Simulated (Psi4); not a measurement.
# C2HClF (SMILES [H]/[C]=C(\F)Cl): UHF/aug-cc-pVTZ (density fitting, sweep point 2)

What is the vertical electron affinity of C2HClF at UHF/aug-cc-pVTZ (density fitting, sweep point 2)? 

The calculation is run with Psi4 1.11.

## 1. Starting point

C2HClF: 5 atoms, total charge 0, spin state doublet. SMILES: `[H]/[C]=C(\F)Cl`. The shape is that of a GFN2-xTB optimisation.

Bond lengths: C1–C2 1.280 Å, C2–F3 1.352 Å, C2–Cl4 1.746 Å, C1–H5 1.055 Å. Angles: C1–C2–F3 127.0°, C1–C2–Cl4 123.0°, F3–C2–Cl4 110.1°, C2–C1–H5 156.5°.

## 2. The energy at UHF/aug-cc-pVTZ (density fitting, sweep point 2)

Contents of calc.in:

```
memory 1600 MB

molecule mol {
  0 2
  C      0.751550     0.212510     0.500250
  C     -0.283090    -0.090670    -0.190290
  F     -1.269540     0.744780    -0.586760
  Cl    -0.603770    -1.709150    -0.760330
  H      1.404850     0.842530     1.037140
  symmetry c1
}

set {
  basis     aug-cc-pVTZ
  reference uhf
  puream    true
  scf_type  df
  maxiter   150
}

result, w = energy('scf', return_wfn=True)
print_variables()
```

On the command line:

```
psi4 -n 1 calc.in calc.out
```

calc.out (excerpt; [...] marks lines left out):

```text
[...]
  Running in c1 symmetry.
[...]
  Nuclear repulsion =  139.407243681931760
[...]
  Multiplicity = 2
[...]
  Nalpha       = 20
  Nbeta        = 19
[...]
    Number of basis functions: 211
[...]
   @DF-UHF iter   1:  -635.13462917035065   -6.05747e-01   1.82335e-03 ADIIS/DIIS
[...]
   @DF-UHF iter  14:  -635.23244812409439   -2.87453e-07   4.63804e-07 DIIS
[...]
   @S^2 Observed:                9.050006837E-01
[...]
    Orbital Energies [Eh]
    ---------------------
    Alpha Occupied:
       1A   -104.864897     2A    -26.338380     3A    -11.393286
       4A    -11.287452     5A    -10.588676     6A     -8.057158
       7A     -8.053583     8A     -8.052644     9A     -1.653226
      10A     -1.174864    11A     -1.065980    12A     -0.838769
      13A     -0.748872    14A     -0.730399    15A     -0.709724
      16A     -0.596823    17A     -0.516412    18A     -0.495755
      19A     -0.440342    20A     -0.422961
    Alpha Virtual:
      21A      0.026820    22A      0.063245    23A      0.070099
      24A      0.084896    25A      0.094143    26A      0.109166
[...]
  @DF-UHF Final Energy:  -635.23244812409439
   => Energetics <=
    Nuclear Repulsion Energy =            139.4072436819317602
    One-Electron Energy =               -1153.8449038437006493
    Two-Electron Energy =                 379.2052120376745279
    Total Energy =                       -635.2324481240943896
  UHF NO Occupations:
  HONO-2 :   18  A 1.9949033
  HONO-1 :   19  A 1.9285100
[...]
 Multipole Moments:
 ------------------------------------------------------------------------------------
     Multipole            Electronic (a.u.)      Nuclear  (a.u.)        Total (a.u.)
 ------------------------------------------------------------------------------------
 L = 1.  Multiply by 2.5417464519 to convert [e a0] to [Debye]
 Dipole X            :         -2.0146759            2.6217606            0.6070847
 Dipole Y            :         -0.9102462            1.1466603            0.2364141
 Dipole Z            :         -1.4189078            1.8372082            0.4183004
 Magnitude           :                                                    0.7742213
[...]
```

Run time: 4.5 s. Hardware: 1 thread of AMD EPYC 9R45 (Zen 5), shared host; peak memory 0.47 GiB.

## 3. The singlet anion, same level

Contents of c2hclf.dat:

```
memory 1.6 GB

molecule {
  -1 1
  C      0.751550     0.212510     0.500250
  C     -0.283090    -0.090670    -0.190290
  F     -1.269540     0.744780    -0.586760
  Cl    -0.603770    -1.709150    -0.760330
  H      1.404850     0.842530     1.037140
  symmetry c1
}

set basis aug-cc-pVTZ
set reference rhf
set puream true
set scf_type df

energy('hf')
```

On the command line:

```
psi4 c2hclf.dat c2hclf.out -n 1
```

c2hclf.out (excerpt; [...] marks lines left out):

```text
[...]
  Running in c1 symmetry.
[...]
  Nuclear repulsion =  139.407243681931760
[...]
  Multiplicity = 1
[...]
  Nalpha       = 20
  Nbeta        = 20
[...]
    Number of basis functions: 211
[...]
   @DF-RHF iter   1:  -635.04091995455519   -5.12037e-01   2.78270e-03 ADIIS/DIIS
[...]
   @DF-RHF iter   9:  -635.22562422125964   -2.28104e-07   6.08090e-07 DIIS
[...]
    Orbital Energies [Eh]
    ---------------------
    Doubly Occupied:
       1A   -104.646286     2A    -26.103354     3A    -11.138268
       4A    -10.963461     5A    -10.371399     6A     -7.838242
       7A     -7.836607     8A     -7.836507     9A     -1.423520
      10A     -0.943671    11A     -0.769551    12A     -0.590058
      13A     -0.499740    14A     -0.494246    15A     -0.469699
      16A     -0.358939    17A     -0.304367    18A     -0.276741
      19A     -0.138990    20A     -0.070918
[...]
  @DF-RHF Final Energy:  -635.22562422125964
   => Energetics <=
    Nuclear Repulsion Energy =            139.4072436819317602
    One-Electron Energy =               -1163.1167063208035870
    Two-Electron Energy =                 388.4838384176122759
    Total Energy =                       -635.2256242212595225
[...]
 Multipole Moments:
 ------------------------------------------------------------------------------------
     Multipole            Electronic (a.u.)      Nuclear  (a.u.)        Total (a.u.)
 ------------------------------------------------------------------------------------
 L = 1.  Multiply by 2.5417464519 to convert [e a0] to [Debye]
 Dipole X            :         -3.5614426            2.6217606           -0.9396820
 Dipole Y            :         -1.5064495            1.1466603           -0.3597892
 Dipole Z            :         -2.4849608            1.8372082           -0.6477526
 Magnitude           :                                                    1.1966762
[...]
```

Run time: 2.8 s. Hardware: 1 thread of AMD EPYC 9R45 (Zen 5), shared host; peak memory 0.47 GiB.

## 4. Results

Level: UHF/aug-cc-pVTZ (density fitting, sweep point 2).

| quantity | value |
| --- | --- |
| doublet C2HClF: total energy | -635.23245 Eh |
| doublet C2HClF: dipole moment | 1.97 D |
| doublet C2HClF: HOMO energy (highest over α and β) | -10.75 eV |
| doublet C2HClF: LUMO energy (lowest over α and β) | 0.73 eV |
| doublet C2HClF: ⟨S²⟩ | 0.905 |
| singlet anion: total energy | -635.22562 Eh |
| singlet anion: HOMO energy | -1.93 eV |
| singlet anion: LUMO energy | 3.80 eV |
| singlet anion: HOMO–LUMO gap (to an unbound level, set by the basis) | 5.73 eV |
| vertical electron affinity (to the singlet anion) | -0.186 eV |

In words: Hartree–Fock misses the correlation that binds many anions. ⟨S²⟩ (doublet C2HClF) is 0.91 where a pure doublet has 0.75: the reference is spin-contaminated.
